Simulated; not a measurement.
# BSiH₂ (H-bridged), doublet along the distance B2-H4

Starting geometry (PBE0/def2-TZVP stationary point for this spin, not checked as a minimum):

```xyz
4

Si    0.0000   -0.0053    0.5948
B     0.0000   -0.0779   -1.2479
H     0.0000    1.1505   -0.7602
H     0.0000   -0.1670   -2.4296
```

From there H4 moves along the line of the two atoms named below, all else staying in place; atoms are numbered as listed. Energies are in kJ/mol, counted from the starting geometry at the same level.

Basis 6-31G. Correlated methods freeze the noble-gas cores. R marks a restricted (for open shells ROHF) determinant, U an unrestricted one. Active spaces: valence = (9e, 10o) chosen from the atoms' valence shells.

Unrestricted rows (U) aren't spin-pure: their determinants' ⟨S²⟩ exceeds S(S+1) by up to 1.02, so they mix in states of higher spin. Runs in a small pair space aren't shown, since their orbitals change along the scan.

Full CI is exact within this basis and frozen core; it isn't the basis-set limit. The frozen core follows each run's orbitals, which can shift R against U totals by a few meV.

```
distance B2-H4 (Å)  full CI  unpaired electrons (full CI)  error UHF  error UCCSD  error UCCSDT  error UCCSDT(Q)  error UCCSDTQ  error NEVPT2 (valence space)
             0.964     96.5                          1.06      -11.6         -0.6           0.0              0.0            0.0                           1.3
             1.047     33.6                          1.06       -7.5         -0.4           0.0              0.0            0.0                           0.9
             1.185      0.0                          1.06        0.0          0.0           0.0              0.0            0.0                           0.0
             1.298     10.4                          1.07        6.9          0.5           0.0              0.0            0.0                          -0.7
             1.451     50.6                          1.08       17.5          1.3           0.0              0.0            0.0                          -1.6
             1.601    101.6                          1.10       29.9          2.4           0.0              0.0            0.0                          -2.1
             1.938    214.0                          1.21       49.1          7.1           0.2             -0.1            0.0                          -2.6
             2.142    268.6                          1.37       35.5         11.2           0.5             -0.1            0.0                          -2.5
             2.663    350.0                          2.20       -8.4         12.7           1.7              0.2            0.1                          -2.2
             3.249    375.7                          2.90      -26.2          5.0           1.6              0.7            0.2                          -2.2
             3.970    381.1                          3.07      -30.1          2.2           0.5              0.2            0.0                          -2.4
```

Unpaired electrons are Σ n²(2−n)² over natural occupations. Errors are those of relative energies. In total energy the starting point itself misses full CI by: UHF 323.6, UCCSD 13.1, UCCSDT 0.6, UCCSDT(Q) 0.1, UCCSDTQ 0.0, NEVPT2 (valence space) 25.4 kJ/mol.

Spread of the error over the points with a reference, to 3.970 Å (largest less smallest): UCCSDTQ 0.2, UCCSDT(Q) 0.9, UCCSDT 1.7, NEVPT2 (valence space) 3.9, UCCSD 13.4, UHF 79.2 kJ/mol.

UCCSD is close again at 3.970 Å (2.2 kJ/mol) but misses by 12.7 kJ/mol at 2.663 Å, where its determinant is a mixture of spins (⟨S²⟩ 1.69). At 3.970 Å it is as mixed or more (⟨S²⟩ 1.77), which costs little once the spin states have come together.

Run times: 253 timed runs behind this (inputs of 4 atoms) took 0.21 s to 2.5 min of wall time each (median 2.3 s), on 1 to 2 threads of AMD EPYC 7R13, plus one NVIDIA H100 GPU for 55 of the runs. For example: PBE0/6-31G (11 runs), 0.6 to 4.5 s each on one thread; CCSD(T)/6-31G (22 runs), 0.51 to 3.6 s each on one thread; PBE/6-31G (11 runs), 0.81 to 3.1 s each on one thread; CCSDT(Q)/6-31G (22 runs), 2.2 to 9.5 s each on one thread; CCSDTQ/6-31G (22 runs), 9 s to 2.5 min each on one NVIDIA H100 GPU, with 2 threads. Launch command of the longest: `dft run in.yaml --threads 2 --pin off --events-out ev --progress --plain --max-ram 23808MiB --backend cuda --devices 0, --max-vram 18GiB`. Each time covers all that its run computed. The hosts and some GPUs were shared, so the times are rough. The program was a development build.
